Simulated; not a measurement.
Cost and difference from CCSD(T) for CH3 (multiplicity 2, 49 basis functions): one start relaxed (with any descent from a saddle) and its vibrations computed at each level with the program in def2-TZVP; correlated levels with the program's default frozen cores. Costs are ratios of processor time on one shared machine, given to one figure, and levels within a factor of 2 count as equal; they include the program's searches for a lower electronic state, finite-difference vibrations and, for the cheapest levels, a share of start-up time. The cheapest run took about 3 core-seconds; the ratios of the correlated levels grow steeply with the size of the molecule.

End geometry at CCSD(T) (unrestricted):

```xyz
4

C      0.0000     0.0001     0.0000
H     -0.5405    -0.0007     0.9361
H     -0.5405    -0.0007    -0.9361
H      1.0809     0.0012     0.0000
```
Charge 0, spin multiplicity 2.

| level | relative cost | geometry steps | largest bond-length difference (Å) | mean absolute wavenumber difference, modes matched by rank (cm⁻¹) |
|---|---|---|---|---|
| HF | 1 | 7 | 0.009 | 104 |
| MP2 | 3 | 7 | 0.005 | 40 |
| CAM-B3LYP | 3 | 7 | 0.003 | 17 |
| CCSD(T) | 20 | 6 | zero by definition | zero by definition |

CCSD(T) costs about 20 times the cheapest level here. Below it, the mean wavenumber difference runs from 17 cm⁻¹ (CAM-B3LYP) to 104 cm⁻¹ (HF).

CCSD(T) is a level with limits of its own, so these are differences from it and not errors.
